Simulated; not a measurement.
`CC1(Cl)CO1` → `ClC1CO1` + `[CH2]` (triplet) at 700 K and 1 bar (formal loss of a carbene).

Program: an electronic-structure code. Geometries: PBE0-D4/def2-TZVP. ΔE: electronic, gas phase. CBS: MP2 limit from def2 TZ/QZ plus the TZ coupled-cluster correction, frozen cores. This one scheme is used for every species. Triplets are unrestricted, without spin–orbit coupling.

```csv
species,CCSD(T)/CBS energy (Eh),H − E (kJ/mol),S (J/(mol·K))
`CC1(Cl)CO1`,-652.07548,265.7,406.3
`ClC1CO1`,-612.80515,174.9,348.6
`[CH2]` (triplet),-39.09499,70.4,226.8
```

H − E and S are ideal-gas, rigid-rotor, harmonic terms from PBE0-D4/def2-TZVP, for one conformer and one mirror image of each species, with the whole ground term of open shells counted as degenerate. 1 Eh = 2625.50 kJ/mol, R = 8.31446 J/(mol·K).

Problem. By hand: ΔE, ΔH, ΔS and ΔG.

Solution. ΔE = (-612.80515) + (-39.09499) − (-652.07548) = 0.17534 Eh = 460.4 kJ/mol. Δ(H − E) = 174.9 + 70.4 − 265.7 = -20.4, so ΔH = 440.0 kJ/mol. ΔS = 348.6 + 226.8 − 406.3 = 169.1 J/(mol·K). ΔG = 440.0 − 700 × (169.1)/1000 = 321.6 kJ/mol.

Problem. By hand: the equilibrium constant, and the temperature at which ΔG would vanish if ΔH and ΔS stayed fixed.

Solution. log₁₀ K = −ΔG/(RT ln 10) = -24.0. ΔG = 0 at ΔH/ΔS = 2602 K, far beyond where these terms or the molecules hold.

The number of gas molecules changes by +1, which sets the sign of ΔS. A doubt of 5 kJ/mol in ΔE shifts log₁₀ K by 0.4 here. Other conformers and mirror images would add mixing entropy, several J/(mol·K) or more a flexible species. A triplet takes part, so the spin changes. These are equilibria of isolated gas molecules and say nothing of rates. Largest T1 diagnostic: 0.011 (customary marks: 0.02 for closed shells, 0.045 for open ones).

Wall times of runs on species here (3 to 10 atoms): PBE0-D4/def2-TZVP relaxation (3 runs), 2.4 to 23 s each; PBE0-D4/def2-TZVP vibrational analysis (3 runs), 1.9 s to 2.1 min each. They ran on 2 to 4 threads of AMD EPYC 7R13 or Arm Neoverse V1 (where recorded). Some hosts were shared with other jobs. The program was a development build.
